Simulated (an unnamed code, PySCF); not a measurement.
Cohesive energy (eV/atom) of 25 elemental solids other than molecular ones, computed with PBE (unnamed code, PySCF; the runs differ in potentials, basis or settings) and with HSE06 (plane waves, PAW; the unnamed code). The set holds measured phases with no doubt noted on the run or the magnetic state but for the caveats below. 23 more of the class have both values but aren't in it, for one of these reasons: built or high-temperature cells, doubts on the run or the magnetic state, unlike cells, values of zero, layered or molecular crystals. Solids without a value at one level (not run, failed, or a magnetic order lost), or held back for tests, aren't counted.

All rows, in order of the shift (worked out from unrounded values):

```
solid                        PBE  HSE06  shift (eV/atom)
--------------------------  ----  -----  ---------------
fcc Cu                      3.52   3.08            -0.44
hcp Lu                      4.17   4.00            -0.17
fcc Pb                      2.95   2.79            -0.16
fcc Ag                      2.53   2.38            -0.15
fcc Au                      3.05   2.92            -0.13
bcc Ba                      1.88   1.77            -0.12
fcc Ca                      1.91   1.81            -0.10
diamond                     7.72   7.64            -0.08
bcc Li                      1.61   1.55            -0.05
fcc Sr                      1.61   1.57            -0.05
bcc Na                      1.08   1.04            -0.04
hcp Tl                      2.01   1.97            -0.04
hcp Be                      3.73   3.70            -0.04
bcc K                       0.87   0.84            -0.03
bcc Rb                      0.77   0.75            -0.03
bcc Cs                      0.71   0.69            -0.03
fcc Al                      3.43   3.42            -0.01
grey tin (α-Sn)             3.17   3.16            -0.01
diamond-structure Ge        3.73   3.72            -0.01
body-centred tetragonal In  2.32   2.32             0.00
α-phase Ga                  2.63   2.64            +0.02
hcp Mg                      1.50   1.52            +0.02
hcp Zn                      1.11   1.18            +0.07
diamond-structure Si        4.49   4.58            +0.09
hcp Cd                      0.75   0.87            +0.13
```

The shift from PBE to HSE06 has a median of -0.04 eV/atom, and eight in ten lie between -0.15 eV/atom and +0.05 eV/atom; HSE06 is the larger in 6 of 25. As the PBE runs differ in code, potentials, basis or settings, part of a shift can come from the setup and not from the functional: small shifts, that of silicon among them, don't settle which functional binds more strongly.

The unnamed code's runs of these crystals have no spin polarisation.

Spin–orbit coupling is left out, also for the solids with elements from indium on (body-centred tetragonal In, bcc Ba, grey tin (α-Sn), hcp Tl, bcc Cs, fcc Pb, hcp Lu, fcc Au); its size isn't shown.

Free atoms are spin-polarised, in the lowest state found; at levels without +SOC their spin–orbit coupling is left out. The solid named is at each level's own relaxed cell; a reference phase can be a single point on another level's cell. Caveats: the cell is over a tenth larger than the published one (another phase or state, or a fault of the published cell, is possible) (PBE: hcp Tl). The unnamed code's density-functional and Hartree–Fock values are scalar-relativistic unless marked +SOC, with PAW data made under PBE.
